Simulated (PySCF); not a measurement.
Molecule: `InChI=1S/C3H8S/c1-3(2)4/h3-4H,1-2H3`.

Cartesian coordinates in Å; atom numbers follow the order of the lines, from 1:
```xyz
12

C     0.8239    1.0085   -0.2925
C     0.1557   -0.0888    0.5200
C    -1.2793   -0.3487    0.0901
S     1.1518   -1.6262    0.5399
H     0.2552    1.9498   -0.2160
H     0.8676    0.7323   -1.3590
H     1.8514    1.1913    0.0514
H     0.1623    0.2013    1.5849
H    -1.3177   -0.6826   -0.9598
H    -1.7474   -1.1258    0.7104
H    -1.8809    0.5719    0.1705
H     1.0728   -1.8656   -0.7887
```

Geometry PBE0-D3(BJ)/def2-SVP throughout; GIAO in PySCF 2.14.0 with density-fitted response routines, gas phase, one conformer, non-relativistic; equivalent atoms averaged; functional PBE0.

For orientation, 6-31G* gives these absolute shieldings σ: C2 160.5, C1/C3 165.1, S4 530.9, H8 29.30, H5/H6/H7/H9/H10/H11 30.62, H12 30.83 ppm.

A run gave: C2 144.8, C1/C3 152.0, S4 493.3, H8 28.68, H5/H6/H7/H9/H10/H11 29.92, H12 29.84 ppm (absolute shieldings σ).

**Question.** Which basis set was used in that run?
A. 6-31G
B. cc-pVDZ
C. pcSseg-2
D. aug-cc-pVDZ

**Answer.** C. S4 tells them apart best: pcSseg-2 gives 493.3, 6-31G gives 555.5, aug-cc-pVDZ gives 559.8, cc-pVDZ gives 561.8 ppm.

Timing: 5 timed runs behind this (inputs of 12 atoms) took 7.2 to 20 s of wall time each (median 9.3 s), on one thread of Arm Neoverse V1 or Arm Neoverse V2 (where recorded). Of these: PBE0/6-31G* NMR shielding, 7.2 s; PBE0/pcSseg-2 NMR shielding, 20 s. The times give a sense of scale, and aren't a controlled comparison. Some hosts were shared with other jobs, which can slow a run.
